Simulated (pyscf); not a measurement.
`[IH]` + `[CH2]=[CH2]` → `[CH3][CH2][I]` (addition across a multiple bond or ene-type step; singlet surface; H–I broken, C–I, C–H formed). Structures and frequencies: ωB97X-D3(BJ)/def2-SVP in PySCF. MP2 and CC: frozen core, UHF for open shells. ΔMP2 is the change of the MP2 total energy from the triple- to the quadruple-zeta basis. Energies in kcal/mol from the separated reactants.

```tsv
level	barrier	reaction energy
PBE/def2-TZVP	24.6	-26.2
B3LYP-D3(BJ)/def2-TZVP	29.0	-25.0
ωB97M-D3(BJ)/def2-TZVP	34.7	-24.9
MP2/def2-QZVPP	34.7	-29.6
CCSD/def2-TZVPP	40.0	-24.4
CCSD(T)/def2-TZVPP	37.0	-25.0
CCSD(T)/def2-TZVPP + ΔMP2(QZVPP)	(withheld)	(withheld)
```

### Question
What belongs in the gaps?

### Answer

- CCSD(T)/def2-TZVPP + ΔMP2(QZVPP), barrier: 35.3
- CCSD(T)/def2-TZVPP + ΔMP2(QZVPP), reaction energy: -25.8

On the product side the descent stops at eclipsed iodoethane, which is the top of the barrier to methyl rotation and not a minimum, 3.5 kcal/mol over the staggered minimum and 59.8 kcal/mol under the saddle at ωB97X-D3(BJ)/def2-TZVP. This is the saddle that the search found; another between the same sides may lie lower. The CCSD(T) − MP2 part came from the unnamed code, without density fitting, on the same reference. The frozen core leaves the outer d or s,p core shells of the metals and heavy elements correlated in the MP2 and CC values, and def2-TZVPP describes them poorly, which can shift differences by a few kcal/mol. Elements past Kr carry the def2 core potentials, without spin-orbit coupling.
